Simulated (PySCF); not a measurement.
**[SiH3]+ (SMILES [SiH3+]) at 6 levels**

Aim: a comparison of 6 runs (B2PLYP/6-31G*, B3LYP/6-31G*, M06-2X/6-31G*, SVWN5/6-31G*, NEVPT2(2,2)/6-31G*, NEVPT2(6,7)/6-31G*) of [SiH3]+. The job is set up through a Python script.

Program for the calculation: PySCF 2.14.0.

2 further runs of the same task are left out: 2 set aside as unsound or not needed.

## (1) The system as given

The species is [SiH3]+ (4 atoms), meant as a singlet with charge +1. As SMILES, `[SiH3+]`. The shape is that of a PBE0-D4/def2-TZVP optimisation.

Bond lengths: Si1–H2 1.472 Å, Si1–H3 1.472 Å, Si1–H4 1.472 Å. Angles: H2–Si1–H3 120.0°, H2–Si1–H4 120.0°, H3–Si1–H4 120.0°.

## (2) The energy at B2PLYP/6-31G(d) (spherical functions) (run 1)

input.xyz

```xyz
4

Si     0.000000     0.000000     0.000000
H      0.686900     0.675400     1.113000
H     -0.118400    -1.467200    -0.009900
H     -0.568500     0.791700    -1.103100
```

calc.py

```python
# [SiH3+]
from pyscf import gto, dft, mp

mol = gto.M(
    atom='input.xyz',
    charge=1,
    spin=0,
    verbose=3,
    basis='6-31g*',
    max_memory=1860,
)

myscf = dft.RKS(mol, xc='0.53*HF + 0.47*B88, 0.73*LYP')
myscf.grids.level = 5
myscf.conv_tol = 1e-10
myscf.kernel()
if not myscf.converged:
    myscf = myscf.newton().run(myscf.mo_coeff, myscf.mo_occ)

pt = mp.MP2(myscf, frozen=5).run()
e_final = myscf.e_tot + 0.27 * pt.e_corr
print('PT2 part  %.8f' % (0.27 * pt.e_corr))
print('E = %.10f Eh' % e_final)
```

Command:

```sh
OMP_NUM_THREADS=1 python calc.py
```

What it wrote:

```text
converged SCF energy = -290.750045870532
E(RMP2) = -290.829430242217  E_corr = -0.0793843716852256
E(SCS-RMP2) = -290.839669424299  E_corr = -0.0896235537674877
PT2 part  -0.02143378
E = -290.7714796509 Eh
```

Wall time 2.1 s (1 thread of Arm Neoverse V1, shared host); peak memory 0.19 GiB.

## (3) The energy at B3LYP/6-31G(d) (spherical functions) (run 2)

calc.py

```python
from pyscf import gto, dft

mol = gto.Mole()
mol.atom = '''
Si     0.000000     0.000000     0.000000
H      1.298053     1.276321     2.103265
H     -0.223744    -2.772606    -0.018708
H     -1.074309     1.496096    -2.084557
'''
mol.basis = '6-31g*'
mol.max_memory = 1860
mol.verbose = 4
mol.unit = 'bohr'
mol.charge = 1
mol.spin = 0
mol.build()

mf = dft.RKS(mol, xc='b3lyp')
mf.conv_tol = 1e-10
mf.grids.level = 5
mf.kernel()
if not mf.converged:
    mf = mf.newton().run(mf.mo_coeff, mf.mo_occ)

e_tot = mf.e_tot
print(f'total energy: {e_tot:.8f} hartree')
```

Command:

```sh
OMP_NUM_THREADS=1 python calc.py
```

What it wrote:

```text
PySCF version 2.14.0

[... 66 lines left out ...]
converged SCF energy = -290.931445624686
total energy: -290.93144562 hartree
```

It took 2 s on 1 thread of Arm Neoverse V1, shared host; peak memory 0.19 GiB.

Runs 3 to 5 aren't shown in full; the table further down has their settings and results.

## (4) The energy at NEVPT2(6,7)/6-31G(d) (spherical functions) (run 6)

input.py

```python
import numpy
from pyscf import gto, scf, mp, mcscf, mrpt

system = gto.M(
    atom='''
Si     0.000000     0.000000     0.000000
H      0.686900     0.675400     1.113000
H     -0.118400    -1.467200    -0.009900
H     -0.568500     0.791700    -1.103100
''',
    verbose=3,
    basis='6-31g*',
    charge=1,
    max_memory=1860,
)

hf = system.RHF()
hf.conv_tol = 1e-10
hf.kernel()
if not hf.converged:
    hf = hf.newton().run(hf.mo_coeff, hf.mo_occ)

pt = mp.MP2(scf.addons.convert_to_uhf(hf)).run()
noons, natorbs = mcscf.addons.make_natural_orbitals(pt)
print('natural occupations', numpy.round(noons[:40], 4))
cas = mcscf.CASSCF(hf, 7, 6)
cas.fix_spin_(ss=0.0)
cas.natorb = True
cas.kernel(natorbs)
e_pt2 = mrpt.NEVPT(cas).kernel()
e_tot = cas.e_tot + e_pt2
print('Final energy', e_tot)
```

Command:

```sh
OMP_NUM_THREADS=1 python input.py
```

What it wrote:

```text
converged SCF energy = -290.327583428322
E(UMP2) = -290.396030877906  E_corr = -0.0684474495846293
E(SCS-UMP2) = -290.403773437612  E_corr = -0.0761900092907196
natural occupations [2.0000e+00 1.9999e+00 1.9997e+00 1.9997e+00 1.9996e+00 1.9822e+00
 1.9800e+00 1.9800e+00 1.3400e-02 9.5000e-03 9.5000e-03 6.3000e-03
 4.0000e-03 4.0000e-03 2.6000e-03 2.6000e-03 2.4000e-03 1.7000e-03
 1.7000e-03 6.0000e-04 2.0000e-04 2.0000e-04 2.0000e-04 1.0000e-04]
CASSCF energy = -290.376512117046
CASCI E = -290.376512117046  E(CI) = -10.1641775670337  S^2 = 0.0000000
Sr    (-1)',   E = -0.01294045489205
Si    (+1)',   E = -0.00028731600598
Sijrs (0)  ,   E = -0.00044761843683
Sijr  (+1) ,   E = -0.00115940417179
Srsi  (-1) ,   E = -0.00131139419213
Srs   (-2) ,   E = -0.01106706068733
Sij   (+2) ,   E = -0.00151764913662
Sir   (0)' ,   E = -0.00118424127192
Nevpt2 Energy = -0.029915138794634
Final energy -290.40642725584087
```

Run time: 1.7 s. Hardware: 1 thread of Arm Neoverse V1, shared host; peak memory 0.12 GiB.

## (5) All runs side by side

```tsv
run	level	frozen core orbitals	integration grid	energy (Eh)	HOMO energy (eV)	LUMO energy (eV)	HOMO–LUMO gap (eV)	wall time
1	B2PLYP/6-31G* (spherical functions)	5	5	-290.771480	-19.02	-8.91	10.11	2.1 s
2	B3LYP/6-31G* (spherical functions)	–	5	-290.931446	-17.55	-10.52	7.03	2 s
3	M06-2X/6-31G* (spherical functions)	–	5	-290.875456	-19.00	-9.38	9.62	2.6 s
4	SVWN5/6-31G* (spherical functions)	–	5	-289.700732	-16.35	-11.50	4.85	1.5 s
5	NEVPT2(2,2)/6-31G* (spherical functions)	–	–	-290.399464	-21.11	-6.67	14.44	1 s
6	NEVPT2(6,7)/6-31G* (spherical functions)	–	–	-290.406427	-21.11	-6.67	14.44	1.7 s
```

## (6) What came out

| quantity | value |
| --- | --- |
| run 6: total energy | -290.40643 Eh |
| run 6: HOMO energy (Hartree–Fock orbitals) | -21.11 eV |
| run 6: LUMO energy (Hartree–Fock orbitals) | -6.67 eV |
| run 6: HOMO–LUMO gap (Hartree–Fock orbitals) | 14.44 eV |

Over runs 1, 2, 3, 4 the HOMO–LUMO gap runs from 4.85 eV (SVWN5/6-31G*) to 10.11 eV (B2PLYP/6-31G*). A double hybrid's value is that of its SCF part. Totals of different functionals can't be ranked against each other. All runs together took 11 s, the longest 2.6 s.
